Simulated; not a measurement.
Reaction: SiH3Cl (chlorosilane, SMILES [SiH3]Cl) → SiH3 (SMILES [SiH3], doublet) + Cl (doublet) (the Cl-Si bond breaks)
Each species at its own B3LYP-D3(BJ)/def2-TZVP minimum.

Quantity: bond dissociation energy (enthalpy at 298 K, B3LYP-D3(BJ) rigid-rotor harmonic-oscillator terms), in kcal/mol. Open shells are spin-unrestricted; no spin-orbit coupling. CBS(X,Y): correlation extrapolated as X^-3, Hartree-Fock from the larger set (Q,5: extrapolated as (X+1)exp(-9√X)). A bracket is a step between two methods taken in the basis named. Functionals run without relativity, which enters their misses. 'core' is core correlation in cc-pwCVTZ (1s frozen past Ne), 'X2C' scalar relativity in cc-pVTZ-DK, both at CCSD(T).

CCSD(T)/CBS(cc-pV(Q+d)Z,cc-pV(5+d)Z) + [CCSDT(Q) - CCSD(T)]/cc-pV(T+d)Z + core + X2C gives 110.4 kcal/mol.

Question: How far off this value is PBE/def2-TZVPD, in which direction, and which of these levels come nearer: B3LYP/def2-TZVPD, PBE0/def2-TZVPD, wB97M-V/def2-TZVPD, CCSD(T)/CBS(cc-pV(Q+d)Z,cc-pV(5+d)Z) + core + X2C?

Answer: PBE gives 106.8 kcal/mol, 3.6 kcal/mol below it. Differences of the others: B3LYP/def2-TZVPD -6.9; PBE0/def2-TZVPD -4.0; wB97M-V/def2-TZVPD 0.5; CCSD(T)/CBS(cc-pV(Q+d)Z,cc-pV(5+d)Z) + core + X2C 0.1 kcal/mol. Nearer than PBE: wB97M-V/def2-TZVPD, CCSD(T)/CBS(cc-pV(Q+d)Z,cc-pV(5+d)Z) + core + X2C.
